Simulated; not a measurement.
Input file:

```yaml
crystal:
  periodic: [false, false, false]
  atoms:
    - {symbol: P, position_ang: [0.000000, -0.181599, 1.505653]}
    - {symbol: C, position_ang: [0.000000, 0.577758, 0.030444]}
    - {symbol: P, position_ang: [0.000000, -0.073363, -1.594861]}
    - {symbol: H, position_ang: [0.000000, 0.950311, 2.378558]}
basis:
  gaussian: {orbitals: 6-31G}
total_charge: 1
magnetization: {spin_polarized: true, initial_magnetization: 4}
correlation: {method: mp2, electrons: outside_noble_gas}
accuracy: high
```

```sh
$ dft run in.yaml --threads 1 --pin off --events-out ev --progress --plain --max-ram 2393MiB
```

Output:

```
834 factors; integrals over basis functions are off by at most 3.2e-9 eV
mean field evaluation 1: about -19570.3478 eV, gradient 1.7e1 eV
mean field evaluation 2: about -19570.3609 eV, gradient 1.7e1 eV
mean field evaluation 4: about -19572.8277 eV, gradient 2.9e0 eV
mean field evaluation 8: about -19573.3517 eV, gradient 8.6e-1 eV
mean field evaluation 16: about -19573.5618 eV, gradient 2.7e-8 eV
mean field evaluation 32: about -19574.0375 eV, gradient 3.6e-3 eV
mean field evaluation 64: about -19571.6405 eV, gradient 6.0e-1 eV
mean field evaluation 96: about -19573.5382 eV, gradient 8.9e-1 eV
mean field evaluation 128: about -19573.5460 eV, gradient 1.9e-2 eV
mean field -19574.03752854 eV, -719.3326114148 hartree, gradient 3.4e-8 eV, S^2 6.019634; 13 other end points of the search recorded, 0 dependent functions left out
11 core orbitals not correlated: weight in the atoms' cores, before any rotation towards them, 1.000 or more for the frozen orbitals, at most 0.000 for the correlated occupied ones
reference -19574.03752854 eV, -719.3326114148 hartree; 9, 5 occupied and 17, 21 virtual orbitals, 834 factors
second order -3.39978107 eV of doubles, -0.00000000 eV of singles
Total energy: -19577.43730961 eV, -719.4575510647 hartree
```

Ran on 1 thread of Arm Neoverse N1, shared host: 4.2 s wall, 0.1 GiB peak host memory.
